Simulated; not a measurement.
We consider rock-salt SrS, described by PBE (plane waves, PAW).

Numerical settings: plane-wave cutoff 520 eV, 10×10×10 k mesh, Fermi–Dirac smearing 0.01 eV, scalar-relativistic PAW data made under PBE.

Properties against volume:

```csv
V (Å³/atom),P (GPa),direct gap at Γ (eV),smallest gap on the k mesh (eV)
26.108,3.44,3.920,2.387
26.663,2.17,3.801,2.434
27.218,1.03,3.687,2.478
27.774,0.00,3.578,2.517
28.329,-0.92,3.473,2.554
28.885,-1.75,3.373,2.588
29.440,-2.50,3.276,2.618
```

The fundamental gap (2.52 eV at the equilibrium volume, with added k points) lies elsewhere than Γ–Γ.

Spin–orbit coupling is not included.

The program is an electronic-structure code.
